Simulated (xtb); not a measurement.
# GFN1-xTB run of C4H7FO (SMILES C[C@@H]1C[C@@H](F)O1)

What is the vertical singlet–triplet gap of C4H7FO at GFN1-xTB? 

Program for the calculation: xtb 6.7.1.

10 further runs of the same task are left out: 10 set aside as unsound or not needed.

### Step 1. Starting point

C4H7FO: 13 atoms, total charge 0, spin state singlet. As SMILES, `C[C@@H]1C[C@@H](F)O1`. Geometry: relaxed at GFN2-xTB.

Bond lengths: C1–C2 1.514 Å, C2–C3 1.539 Å, C3–C4 1.527 Å, C4–F5 1.373 Å, C2–O6 1.446 Å, C4–O6 1.392 Å, C1–H7 1.086 Å, C1–H8 1.087 Å, C1–H9 1.087 Å, C2–H10 1.095 Å, C3–H11 1.086 Å, C3–H12 1.086 Å, C4–H13 1.097 Å. Some angles: C1–C2–C3 116.8°, C1–C2–O6 113.0°, C3–C2–O6 90.2°, C2–C3–C4 84.1°, C3–C4–F5 112.8°, C3–C4–O6 92.8°, F5–C4–O6 111.6°, C2–O6–C4 92.7°, C1–C2–H10 110.8°, C3–C2–H10 114.2°.

### Step 2. Energy and forces at GFN1-xTB

.CHRG reads:

```
0
```

.UHF reads:

```
0
```

input.xyz reads:

```xyz
13
start
C      0.03312    -1.63823     0.52877
C     -0.23273    -0.47496    -0.40348
C      0.75515     0.70354    -0.34153
C     -0.47672     1.51070     0.06021
F     -0.85570     2.41651    -0.90007
O     -1.29833     0.38661     0.05767
H     -0.82541    -2.30397     0.54118
H      0.20726    -1.27859     1.53992
H      0.90671    -2.18709     0.18640
H     -0.44547    -0.82928    -1.41782
H      1.19363     1.00886    -1.28677
H      1.51727     0.62235     0.42758
H     -0.47878     2.06355     1.00792
```

The run is started by

```bash
$ xtb input.xyz --json --grad --gfn 1 | tee input.out
```

Log:

```text
* xtb version 6.7.1
[...]
          :  # basis functions                  38          :
[...]
          :  # electrons                        36          :
[...]
          :  Hamiltonian                  GFN1-xTB          :
[...]
          :  net charge                          0          :
          :  unpaired electrons                  0          :
[...]
   *** convergence criteria satisfied after 9 iterations ***
[...]
         ::                     SUMMARY                     ::
         :::::::::::::::::::::::::::::::::::::::::::::::::::::
         :: total energy             -22.070701864600 Eh    ::
         :: gradient norm              0.010326620415 Eh/a0 ::
         :: HOMO-LUMO gap              8.777412998660 eV    ::
         ::.................................................::
         :: SCC energy               -22.243962173212 Eh    ::
         :: -> electrostatic           0.065045476435 Eh    ::
         :: repulsion energy           0.177178759307 Eh    ::
         :: dispersion energy         -0.003918450695 Eh    ::
         :: halogen bond corr.         0.000000000000 Eh    ::
         :: add. restraining           0.000000000000 Eh    ::
         :: total charge               0.000000000000 e     ::
         :::::::::::::::::::::::::::::::::::::::::::::::::::::
[...]
        18        2.0000           -0.4637223             -12.6185 (HOMO)
        19                         -0.1411583              -3.8411 (LUMO)
[...]
     #   Z sym  total        # sym  WBO       # sym  WBO       # sym  WBO
 ---------------------------------------------------------------------------
     1   6 C    3.995 --     2 C    1.011     8 H    0.985     9 H    0.985
                             7 H    0.981
     2   6 C    3.904 --     1 C    1.011     3 C    0.990    10 H    0.972
                             6 O    0.915
     3   6 C    3.992 --     2 C    0.990     4 C    0.986    12 H    0.981
                            11 H    0.978
     4   6 C    3.833 --     3 C    0.986     6 O    0.981    13 H    0.960
                             5 F    0.890
     5   9 F    1.001 --     4 C    0.890
     6   8 O    2.021 --     4 C    0.981     2 C    0.915
     7   1 H    1.003 --     1 C    0.981
     8   1 H    1.004 --     1 C    0.985
     9   1 H    1.004 --     1 C    0.985
[...]
          | TOTAL ENERGY              -22.070701864600 Eh   |
          | GRADIENT NORM               0.010326620415 Eh/α |
          | HOMO-LUMO GAP               8.777412998660 eV   |
           -------------------------------------------------
[...]
```

Standard error:

```text
normal termination of xtb
```

Wall time 0.052 s (1 thread of Intel Xeon Platinum 8375C at 2.90GHz (Ice Lake), shared host).

### Step 3. The triplet at the same level

in.coord reads:

```
$coord angs
     0.0331200    -1.6382300     0.5287700  C
    -0.2327300    -0.4749600    -0.4034800  C
     0.7551500     0.7035400    -0.3415300  C
    -0.4767200     1.5107000     0.0602100  C
    -0.8557000     2.4165100    -0.9000700  F
    -1.2983300     0.3866100     0.0576700  O
    -0.8254100    -2.3039700     0.5411800  H
     0.2072600    -1.2785900     1.5399200  H
     0.9067100    -2.1870900     0.1864000  H
    -0.4454700    -0.8292800    -1.4178200  H
     1.1936300     1.0088600    -1.2867700  H
     1.5172700     0.6223500     0.4275800  H
    -0.4787800     2.0635500     1.0079200  H
$end
```

The run is started by

```bash
$ xtb in.coord --uhf 2 --gfn 1 --grad -P 1 > xtb.out 2> xtb.err
```

Log:

```text
* xtb version 6.7.1
[...]
          :  # basis functions                  38          :
[...]
          :  # electrons                        36          :
[...]
          :  Hamiltonian                  GFN1-xTB          :
[...]
          :  net charge                          0          :
          :  unpaired electrons                  2          :
[...]
   *** convergence criteria satisfied after 24 iterations ***
[...]
         ::                     SUMMARY                     ::
         :::::::::::::::::::::::::::::::::::::::::::::::::::::
         :: total energy             -21.727939564601 Eh    ::
         :: gradient norm              0.066193852299 Eh/a0 ::
         :: HOMO-LUMO gap              0.012114067194 eV    ::
         ::.................................................::
         :: SCC energy               -21.901199873213 Eh    ::
         :: -> electrostatic           0.053716248300 Eh    ::
         :: repulsion energy           0.177178759307 Eh    ::
         :: dispersion energy         -0.003918450695 Eh    ::
         :: halogen bond corr.         0.000000000000 Eh    ::
         :: add. restraining           0.000000000000 Eh    ::
         :: total charge               0.000000000000 e     ::
         :::::::::::::::::::::::::::::::::::::::::::::::::::::
[...]
        19        0.5388           -0.1326316              -3.6091 (HOMO)
        20        0.4223           -0.1321864              -3.5970 (LUMO)
[...]
     #   Z sym  total        # sym  WBO       # sym  WBO       # sym  WBO
 ---------------------------------------------------------------------------
     1   6 C    3.935 --     2 C    1.014     9 H    0.967     7 H    0.925
                             8 H    0.883
     2   6 C    3.811 --     1 C    1.014     6 O    0.952     3 C    0.926
                            10 H    0.780
     3   6 C    3.922 --    11 H    0.948    12 H    0.940     4 C    0.931
                             2 C    0.926
     4   6 C    3.765 --     6 O    0.998     3 C    0.931     5 F    0.908
                            13 H    0.821
     5   9 F    1.088 --     4 C    0.908
     6   8 O    2.193 --     4 C    0.998     2 C    0.952
     7   1 H    1.022 --     1 C    0.925
     8   1 H    1.064 --     1 C    0.883
     9   1 H    1.054 --     1 C    0.967
[...]
          | TOTAL ENERGY              -21.727939564601 Eh   |
          | GRADIENT NORM               0.066193852299 Eh/α |
          | HOMO-LUMO GAP               0.012114067194 eV   |
           -------------------------------------------------
[...]
```

Standard error:

```text
normal termination of xtb
```

Wall time 0.073 s (1 thread of Intel Xeon Platinum 8375C at 2.90GHz (Ice Lake), shared host).

### Step 4. Outcome

Level: GFN1-xTB.

```
                                        quantity          value
                           singlet: total energy   -22.07070 Eh
                          singlet: dipole moment         3.57 D
                            singlet: HOMO energy      -12.62 eV
                            singlet: LUMO energy       -3.84 eV
                          singlet: HOMO–LUMO gap        8.78 eV
                      singlet: dispersion energy  -10.29 kJ/mol
               singlet: largest force on an atom     0.245 eV/Å
                           triplet: total energy   -21.72794 Eh
                          triplet: dipole moment         1.28 D
            triplet: HOMO energy (partly filled)       -3.61 eV
                            triplet: LUMO energy       -3.60 eV
                      triplet: dispersion energy  -10.29 kJ/mol
               triplet: largest force on an atom     2.522 eV/Å
vertical energy of the triplet above the singlet       9.327 eV
```

**Reading.** The method runs without spin polarisation, so open shells lack the exchange term that lowers high spin: such gaps come out too high and can have the wrong sign. At this shape the triplet lies 9.33 eV (900 kJ/mol) above the singlet.
